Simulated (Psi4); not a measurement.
# C3H3N (Z-propargylimine): CAM-B3LYP/def2-SVP (sweep point 3)

Aim: the vertical ionisation energy of C3H3N (Z-propargylimine) at CAM-B3LYP/def2-SVP (sweep point 3), from 2 runs. The job is set up through a Python script.

Program for the calculation: Psi4 1.11.

4 further runs of the same task are left out: 4 set aside as unsound or not needed.

### Step 1. The molecule

The species is C3H3N (7 atoms), meant as a singlet with charge 0. SMILES: `[H]/N=C\C#C`. Geometry: relaxed at PBE0-D4/def2-TZVP.

Bond lengths: N2–C3 1.269 Å, C3–C4 1.430 Å, C4–C5 1.202 Å, H1–N2 1.021 Å, C3–H6 1.092 Å, C5–H7 1.065 Å. Angles: N2–C3–C4 126.0°, C3–C4–C5 179.5°, N2–C3–H6 118.1°, C4–C3–H6 115.9°, H1–N2–C3 110.5°, C4–C5–H7 179.6°.

### Step 2. The energy at CAM-B3LYP/def2-SVP (sweep point 3)

Input file job.py:

```python
import psi4

psi4.set_memory(1600000000)
psi4.set_num_threads(1)
psi4.core.set_output_file('run.log', False)

geom = psi4.geometry("""
0 1
H      0.08122043    -3.63135441     0.52305729
N      1.08067768    -2.67373570     1.86789979
C      0.98343237    -0.31237173     1.46317714
C     -0.32248176     0.90003876    -0.56884536
C     -1.41421434     1.93681810    -2.27022248
H      1.97754170     0.93934506     2.76774957
H     -2.38615718     2.84125992    -3.78279706
units au
symmetry c1
""")

psi4.set_options(dict(puream=True, scf_type='pk', dft_radial_points=35, dft_spherical_points=110))

e_tot, wfn = psi4.energy("cam-b3lyp/def2-SVP", return_wfn=True)
print(f'cam-b3lyp/def2-SVP energy: {e_tot:.10f} Eh')
```

Command:

```console
$ python job.py
```

run.log:

```text
[...]
  Running in c1 symmetry.
[...]
  Nuclear repulsion =   90.646063328634895
[...]
  Multiplicity = 1
[...]
  Nalpha       = 14
  Nbeta        = 14
[...]
    Number of basis functions: 71
[...]
   @RKS iter   1:  -170.39068456980576   -6.21535e-01   7.77169e-03 DIIS/ADIIS
[...]
   @RKS iter   9:  -170.55182007510123   -2.34565e-08   5.96343e-07 DIIS
[...]
    Orbital Energies [Eh]
    ---------------------
    Doubly Occupied:
       1A    -14.403607     2A    -10.331471     3A    -10.285703
       4A    -10.280367     5A     -0.996699     6A     -0.847494
       7A     -0.730828     8A     -0.632372     9A     -0.591180
      10A     -0.522730    11A     -0.445069    12A     -0.369678
      13A     -0.346810    14A     -0.344529
[...]
  @RKS Final Energy:  -170.55182007510123
   => Energetics <=
    Nuclear Repulsion Energy =             90.6460633286348951
    One-Electron Energy =                -408.1728686126643311
    Two-Electron Energy =                 164.4880802709767238
    DFT Exchange-Correlation Energy =     -17.5130950620485244
    Empirical Dispersion Energy =           0.0000000000000000
    VV10 Nonlocal Energy =                  0.0000000000000000
    Total Energy =                       -170.5518200751012330
[...]
 Multipole Moments:
 ------------------------------------------------------------------------------------
     Multipole            Electronic (a.u.)      Nuclear  (a.u.)        Total (a.u.)
 ------------------------------------------------------------------------------------
 L = 1.  Multiply by 2.5417464519 to convert [e a0] to [Debye]
 Dipole X            :         -0.0608110           -0.3256763           -0.3864873
 Dipole Y            :          0.1863468            0.2743082            0.4606550
 Dipole Z            :         -0.1092471           -0.5034779           -0.6127250
 Magnitude           :                                                    0.8584913
[...]
```

On the terminal:

```text
cam-b3lyp/def2-SVP energy: -170.5518200751 Eh
```

Wall time 4.5 s (1 thread of Intel Xeon at 2.70GHz, shared host); peak memory 0.31 GiB.

### Step 3. The doublet cation

Input file job.py:

```python
import psi4

psi4.set_memory('1600 MB')
psi4.set_num_threads(1)
psi4.core.set_output_file('run.log', False)

geom = psi4.geometry("""
1 2
H      0.08122043    -3.63135441     0.52305729
N      1.08067768    -2.67373570     1.86789979
C      0.98343237    -0.31237173     1.46317714
C     -0.32248176     0.90003876    -0.56884536
C     -1.41421434     1.93681810    -2.27022248
H      1.97754170     0.93934506     2.76774957
H     -2.38615718     2.84125992    -3.78279706
units bohr
symmetry c1
""")

psi4.set_options({
    'basis': 'def2-SVP',
    'reference': 'uks',
    'puream': True,
    'scf_type': 'pk',
    'dft_radial_points': 35,
    'dft_spherical_points': 110,
    'maxiter': 100,
})

e_tot = psi4.energy('CAM-B3LYP', molecule=geom)
print(f'total energy {e_tot:.8f} hartree = {e_tot * 27.211386:.5f} eV')
```

Command:

```console
$ python job.py
```

run.log:

```text
[...]
  Running in c1 symmetry.
[...]
  Nuclear repulsion =   90.646063328634895
[...]
  Multiplicity = 2
[...]
  Nalpha       = 14
  Nbeta        = 13
[...]
    Number of basis functions: 71
[...]
   @UKS iter   1:  -170.07436570718107   -3.05216e-01   5.30399e-03 ADIIS/DIIS
[...]
   @UKS iter  13:  -170.16836236250543   -4.59258e-08   6.29646e-07 DIIS
[...]
   @S^2 Observed:                7.657925551E-01
[...]
    Orbital Energies [Eh]
    ---------------------
    Alpha Occupied:
       1A    -14.779429     2A    -10.629779     3A    -10.530434
       4A    -10.517593     5A     -1.326867     6A     -1.092635
       7A     -1.003584     8A     -0.925376     9A     -0.835487
      10A     -0.817979    11A     -0.741793    12A     -0.722915
      13A     -0.597653    14A     -0.596384
    Alpha Virtual:
      15A     -0.279346    16A     -0.156112    17A     -0.098924
      18A     -0.070833    19A     -0.052912    20A     -0.029474
      21A      0.067977    22A      0.094780    23A      0.113843
      24A      0.164560    25A      0.278102    26A      0.292962
[...]
  @UKS Final Energy:  -170.16836236250543
   => Energetics <=
    Nuclear Repulsion Energy =             90.6460633286348951
    One-Electron Energy =                -400.4661472928153216
    Two-Electron Energy =                 156.9434719869092021
    DFT Exchange-Correlation Energy =     -17.2917503852342271
    Empirical Dispersion Energy =           0.0000000000000000
    VV10 Nonlocal Energy =                  0.0000000000000000
    Total Energy =                       -170.1683623625054338
[...]
 Multipole Moments:
 ------------------------------------------------------------------------------------
     Multipole            Electronic (a.u.)      Nuclear  (a.u.)        Total (a.u.)
 ------------------------------------------------------------------------------------
 L = 1.  Multiply by 2.5417464519 to convert [e a0] to [Debye]
 Dipole X            :          0.3204290           -0.3256763           -0.0052473
 Dipole Y            :         -0.6171226            0.2743082           -0.3428144
 Dipole Z            :          0.5341689           -0.5034779            0.0306910
 Magnitude           :                                                    0.3442255
[...]
```

The script printed:

```text
total energy -170.16836236 hartree = -4630.51699 eV
```

Wall time 6.6 s (1 thread of Intel Xeon at 2.70GHz, shared host); peak memory 0.31 GiB.

### Step 4. What came out

Level: CAM-B3LYP/def2-SVP (sweep point 3).

| quantity | value |
| --- | --- |
| singlet C3H3N: total energy | -170.55182 Eh |
| singlet C3H3N: dipole moment | 2.18 D |
| singlet C3H3N: HOMO energy | -9.38 eV |
| singlet C3H3N: LUMO energy | -0.12 eV |
| singlet C3H3N: HOMO–LUMO gap | 9.26 eV |
| doublet cation: total energy | -170.16836 Eh |
| doublet cation: HOMO energy (highest over α and β) | -16.05 eV |
| doublet cation: LUMO energy (lowest over α and β) | -11.43 eV |
| doublet cation: ⟨S²⟩ | 0.766 |
| vertical ionisation energy (to the doublet cation) | 10.434 eV |

**Reading.** Removing an electron at fixed nuclei costs 10.43 eV (1007 kJ/mol). −ε(HOMO) before ionisation, 9.38 eV, is 1.06 eV below this ionisation energy.
